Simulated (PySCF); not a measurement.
Molecule: `C=COC=O`, C3H4O2.

Geometry:
```
atom   x (Å)   y (Å)   z (Å)
  C1  -1.688   0.481   0.200
  C2  -0.531  -0.172   0.170
  O3   0.647   0.499   0.385
  C4   1.797  -0.195   0.333
  O5   1.898  -1.366   0.121
  H6  -1.726   1.556   0.391
  H7  -2.618  -0.061   0.031
  H8  -0.417  -1.242  -0.016
  H9   2.639   0.501   0.521
```

Geometry PBE0-D3(BJ)/def2-SVP throughout; GIAO in PySCF 2.14.0 with density-fitted response routines, gas phase, one conformer, non-relativistic; equivalent atoms averaged; basis pcSseg-2.

**Question.** How do the absolute shieldings σ depend on the functional? (ppm; last column core-seconds on shared hosts with different chips, so compare them loosely)

**Answer.** 
```csv
functional,kind,C4,C2,C1,O5,O3,H8,H9,H6,H7,core-s
HF,Hartree–Fock,26.2,42.2,87.2,-95.3,121.7,23.80,24.03,26.47,26.89,8.8
LDA,LDA,15.7,26.5,71.6,-110.8,35.4,22.53,22.73,25.51,25.86,19
PBE,GGA,19.9,30.3,76.1,-100.0,42.8,23.01,23.13,26.04,26.42,24
BLYP,GGA,15.5,25.5,72.3,-103.9,39.9,23.22,23.30,26.28,26.69,24
BP86,GGA,20.0,30.3,76.0,-97.8,44.4,23.07,23.20,26.11,26.49,24
OPBE,GGA,29.6,40.0,84.4,-82.5,56.3,23.09,23.18,26.11,26.43,25
KT2,GGA,29.8,40.9,86.8,-76.6,54.4,23.07,23.24,26.19,26.61,24
KT3,GGA,30.4,41.1,86.8,-73.7,58.2,23.30,23.40,26.40,26.80,24
B97-D,GGA,23.4,33.7,79.3,-85.0,53.2,23.29,23.39,26.33,26.72,24
B3LYP,global hybrid,16.2,28.4,74.6,-107.9,57.5,23.32,23.42,26.24,26.64,17
PBE0,global hybrid,20.7,33.6,78.9,-104.4,64.4,23.18,23.32,26.06,26.43,17
mPW1PW91,global hybrid,19.9,32.8,78.2,-105.5,64.4,23.25,23.38,26.13,26.49,17
WP04,global hybrid,8.9,20.8,66.5,-104.8,55.9,23.83,23.83,26.63,26.96,26
B97-2,global hybrid,23.1,35.7,80.8,-93.7,67.6,23.35,23.46,26.24,26.60,22
BHandHLYP,global hybrid,18.4,32.9,78.5,-108.4,82.7,23.48,23.62,26.26,26.66,21
CAM-B3LYP,range-separated hybrid,15.5,29.4,75.3,-109.2,71.1,23.26,23.40,26.11,26.51,25
wB97X-D,range-separated hybrid,19.2,32.8,78.1,-106.2,73.6,23.33,23.47,26.15,26.52,29
LC-wPBE,range-separated hybrid,17.9,32.8,77.4,-101.7,87.1,23.28,23.47,26.01,26.37,36
```

**Question.** Which nucleus moves most, in ppm?

**Answer.** O3 (ester alkoxy oxygen): from 35.4 ppm with LDA to 121.7 ppm with HF. The smallest spread is 1.09 ppm, at H7. Proton shifts span only some 12 ppm, so a few tenths of a ppm matter as much there as several ppm in carbon.
